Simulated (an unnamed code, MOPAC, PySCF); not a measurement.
Process, species as SMILES: CC#N -> N#C[CH2] + H atom (the C-H bond breaks)

Wanted: bond dissociation energy (enthalpy at 298 K), in kcal/mol. Set-up: UHF or UKS for open shells; 6-31G* and kin with 6d, 5d where marked; spin-orbit terms left out; dispersion terms only where a functional's name holds one; non-relativistic. First-principles rows: single points at B3LYP-D3(BJ) geometries (unnamed code), with unscaled harmonic terms from B3LYP/6-31G* at its own minima. Semi-empirical rows: MOPAC heats of formation at their own minima for 298 K. A UHF reference is markedly spin-contaminated in at least one set, which strains HF and MP2.

| species | coefficient | E at HF/6-31G* (unnamed code), Eh | E at M06-2X/def2-TZVPD (PySCF), Eh | H(298 K) - E, kcal/mol | heat of formation at MNDO (MOPAC), kcal/mol |
|---|---|---|---|---|---|
| CC#N | -1 | -131.92672 | -132.74720 | 31.48 | 19.20 |
| [CH2]C#N | +1 | -131.30659 | -132.08412 | 22.45 | 48.63 |
| H atom | +1 | -0.49823 | -0.49815 | 1.48 | 52.10 |

 1 Eh = 627.5095 kcal/mol.

Task: Work the quantity out at each level.

Result: 
- HF/6-31G*: the sum of coefficient times E is 0.12190 Eh, or 76.49 kcal/mol; the thermal terms add -7.55. Result: 68.9 kcal/mol.
- M06-2X/def2-TZVPD: the sum of coefficient times E is 0.16493 Eh, or 103.50 kcal/mol; the thermal terms add -7.55. Result: 95.9 kcal/mol.
- MNDO: the sum of coefficient times heat of formation is 81.53 kcal/mol; it needs no thermal term.
